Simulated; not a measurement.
Results of r²SCAN (plane waves, PAW) for wurtzite MgTe.

Settings: plane-wave cutoff 560 eV, 12×12×6 k mesh (along the axes of the cell as run), Fermi–Dirac smearing 0.01 eV, scalar-relativistic PAW data made under PBE.

Shape and atoms are relaxed at each volume.

The direct gap at Γ against volume; x = 100 ln(V/33.822 Å³). One gap is withheld.

```json
[
 {"V (Å³/atom)": "32.469", "x": "-4.08", "gap (eV)": "?"},
 {"V (Å³/atom)": "33.145", "x": "-2.02", "gap (eV)": "3.261"},
 {"V (Å³/atom)": "33.822", "x": "0.00", "gap (eV)": "3.161"},
 {"V (Å³/atom)": "34.498", "x": "1.98", "gap (eV)": "3.065"},
 {"V (Å³/atom)": "35.175", "x": "3.92", "gap (eV)": "2.972"}
]
```

Q: Fit a straight line to the rows shown, give the volume deformation potential and predict the withheld gap.

A: Means of the 4 rows: x̄ = 0.970, ȳ = 3.1147 eV. Σ(x − x̄)(y − ȳ) = -0.9535 and Σ(x − x̄)² = 19.604, so the slope is -0.0486 eV per unit of x, and dE_g/d ln V = -4.9 eV. At x = -4.08: 3.1147 + (-0.0486) × (-4.08 − (0.970)) = 3.360 eV. The run gives 3.364 eV, 0.004 eV above the line.

Spin–orbit coupling is not included; with these elements it can move the gap by several tenths of an eV or more.

Note: the bulk modulus comes from volumes at which shape and atoms were relaxed.
